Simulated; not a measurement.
System: P2, charge -1, doublet. P2- (parent SMILES P#P, doublet).
B3LYP-D3(BJ)/def2-TZVP minimum from the program:
```
P
P 1 1.9824
```
Charge -1, spin multiplicity 2.

Total energies in aug-cc-pV(T+d)Z, 11 correlated electrons, 10 frozen orbitals. Radicals and triplets start from unrestricted determinants; spin-orbit coupling is neglected. Correlated methods leave the cores frozen. No relativity. The UHF reference of P2- (parent SMILES P#P, doublet) is spin-contaminated (<S^2> up to 0.44 over the pure value in the sets run). The determinant of P2- (parent SMILES P#P, doublet) is a minimum of the SCF energy. The spin of P2- (parent SMILES P#P, doublet) was assumed, and the state is the lowest solution found for it.

```csv
method,program,energy (Eh),minus CCSDT(Q) (mEh)
HF,unnamed code,-681.50761,331.48
MP2,unnamed code,-681.77461,64.48
CCSD,unnamed code,-681.81201,27.08
CCSD(T),unnamed code,-681.83459,4.51
CCSDT(Q),unnamed code,-681.83909,0.00
```

Rough core times of the program's runs on a shared machine: CCSD(T) 3 min, CCSDT(Q) 30 min.
